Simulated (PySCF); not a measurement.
**The first ionisation energy along group 16**

All values are computed (PySCF 2.14, energy differences of UHF-based or UKS calculations, no spin-orbit coupling). Values in eV. The last column holds reference values (NIST; (s) semi-empirical, (t) theoretical, else measured). Unmarked ones compare directly (S terms, centres of terms, or small fine structure); those marked * lie between the lowest fine-structure levels and include a spin-orbit shift.

| element | configurations | UHF | LDA | PBE0 | r2SCAN | MP2 (valence) | CCSD(T) (valence) | reference |
| --- | --- | --- | --- | --- | --- | --- | --- | --- |
| O (aug-cc-pVTZ-DK, spin-free X2C) | [He] 2s2 2p4 → [He] 2s2 2p3 | 12.024 | 13.996 | 13.843 | 13.709 | 13.327 | 13.410 | 13.608 |
| S (aug-cc-pVTZ-DK, spin-free X2C) | [Ne] 3s2 3p4 → [Ne] 3s2 3p3 | 9.224 | 10.553 | 10.391 | 10.365 | 9.990 | n/a | 10.336 |
| Se (aug-cc-pVTZ-DK, spin-free X2C) | [Ar] 3d10 4s2 4p4 → [Ar] 3d10 4s2 4p3 | 8.541 | 9.883 | 9.621 | 9.666 | 9.242 | 9.392 | 9.635 |
| Te (aug-cc-pVTZ-DK3, spin-free X2C) | [Kr] 4d10 5s2 5p4 → [Kr] 4d10 5s2 5p3 | 7.726 | 9.004 | 8.726 | 8.735 | 8.351 | 8.509 | 8.749 |
| Po (aug-cc-pVTZ-DK3, spin-free X2C) | [Xe] 4f14 5d10 6s2 6p4 → [Xe] 4f14 5d10 6s2 6p3 | 7.270 | 8.619 | 8.291 | 8.253 | 7.903 | 8.053 | 8.418 * |

**Question.** Which of these methods has the smallest mean absolute error against the measured values here?

**Answer.** r2SCAN, with 0.044 eV.

```tsv
method	elements	mean error (eV)	mean absolute error (eV)	largest error (eV)
UHF	4	-1.203	1.203	-1.585
LDA	4	0.277	0.277	0.388
PBE0	4	0.063	0.082	0.235
r2SCAN	4	0.037	0.044	0.101
MP2 (valence)	4	-0.355	0.355	-0.397
CCSD(T) (valence)	3	-0.227	0.227	-0.243
```

For Po a determinant mixes LS terms or the coupling is close to jj, so these rows are model values.

Errors include the incompleteness of the basis and the frozen core.

"Valence" correlates the outer s and p shells and, in groups 3 to 12 and the f block, the outer d or f shell, open or full, or the next shell where the ion has no valence electron left; the wider scheme adds the next inner shell.
